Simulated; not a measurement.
Input file:

```yaml
crystal:
  periodic: [false, false, false]
  atoms:
    - {symbol: H, position_ang: [-2.667728, 0.047936, 0.000000]}
    - {symbol: H, position_ang: [-1.315728, 0.047936, 0.000000]}
    - {symbol: Si, position_ang: [0.124272, 0.047936, 0.000000]}
    - {symbol: H, position_ang: [0.520707, -1.431577, 0.000000]}
basis:
  gaussian: {orbitals: "6-31G*"}
magnetization: {spin_polarized: false, initial_magnetization: 1}
correlation: {active_space: {ras: {orbitals: [8, 1, 16], electrons: 17, max_holes: 2, max_particles: 2}, fixed_orbitals: true}}
scf: {lower_state_search: full}
output: {forces: true}
```

```sh
$ dft run in.yaml --threads 1 --pin off --events-out ev --progress --plain --max-ram 2393MiB
```

(1) Roughly how long does this take on 1 thread of Arm Neoverse V1, shared host, and how much host memory?

```
261 factors; integrals over basis functions are off by at most 9.8e-4 eV
mean field evaluation 1: about -7902.8346 eV, gradient 8.4e0 eV
mean field evaluation 2: about -7902.8468 eV, gradient 8.4e0 eV
mean field evaluation 4: about -7904.0506 eV, gradient 2.4e0 eV
mean field evaluation 8: about -7904.1933 eV, gradient 3.5e-1 eV
mean field evaluation 16: about -7901.4554 eV, gradient 5.7e0 eV
mean field evaluation 32: about -7904.1953 eV, gradient 1.7e-1 eV
mean field evaluation 64: about -7904.1956 eV, gradient 5.8e-5 eV
mean field -7904.19563269 eV, -290.4738318450 hartree, gradient 2.3e-6 eV, S^2 0.750000; 4 other end points of the search recorded, 0 dependent functions left out
reference -7904.19563269 eV, -290.4738318450 hartree; 9, 8 occupied and 16, 17 virtual orbitals, 261 factors
state -7906.97284107 eV, -290.5758923708 hartree
the calculation of the forces begins
Total energy: -7906.97284107 eV, -290.5758923708 hartree
Atom 0 at    -2.667728     0.047936     0.000000 Å, force    -0.726278     0.000453     0.000000 eV/Å
Atom 1 at    -1.315728     0.047936     0.000000 Å, force    -1.624869    -0.633478    -0.000000 eV/Å
Atom 2 at     0.124272     0.047936     0.000000 Å, force     2.955162     0.676658    -0.000000 eV/Å
Atom 3 at     0.520707    -1.431577     0.000000 Å, force    -0.604015    -0.043633    -0.000000 eV/Å
Dipole moment:    -0.018888    -0.134004    -0.000000 e Å
```

Natural occupations: 2.0000 1.9997 1.9996 1.9996 1.9995 1.9749 1.9678 1.9256 0.9987 0.0439 0.0294 0.0215 0.0082 0.0065 0.0055 0.0044 0.0037 0.0032 0.0032 0.0020 0.0012 0.0007 0.0005 0.0004.

Forces (eV/Å):
```
H   -0.726  0.000  0.000
H   -1.625 -0.633  0.000
Si   2.955  0.677  0.000
H   -0.604 -0.044  0.000
```

Answers

(1) 2.6 s wall and 0.08 GiB.
